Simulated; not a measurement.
Input:

Input:
```yaml
crystal:
  periodic: [false, false, false]
  atoms:
    - {symbol: C, position_ang: [1.52595049, 0.66962465, -0.00514131]}
    - {symbol: C, position_ang: [0.01306672, 0.83177596, 0.01107469]}
    - {symbol: S, position_ang: [-0.76842299, -0.82795444, -0.00401662]}
    - {symbol: H, position_ang: [-2.04530251, -0.41196503, 0.01342695]}
    - {symbol: H, position_ang: [-0.30620621, 1.36414052, 0.90638732]}
    - {symbol: H, position_ang: [-0.32262366, 1.38796375, -0.86351038]}
    - {symbol: H, position_ang: [2.00875442, 1.64843170, 0.00355520]}
    - {symbol: H, position_ang: [1.87121493, 0.11325855, 0.86772264]}
    - {symbol: H, position_ang: [1.85482770, 0.13703792, -0.89891611]}
basis:
  gaussian:
    orbitals: def2-TZVPD
hamiltonian:
  xc: {name: r2SCAN}
output: {forces: true}
```

Task: Which total energy does the run end on?

Result: -477.97436 Eh (r2SCAN/def2-TZVPD). The basis has 174 functions.
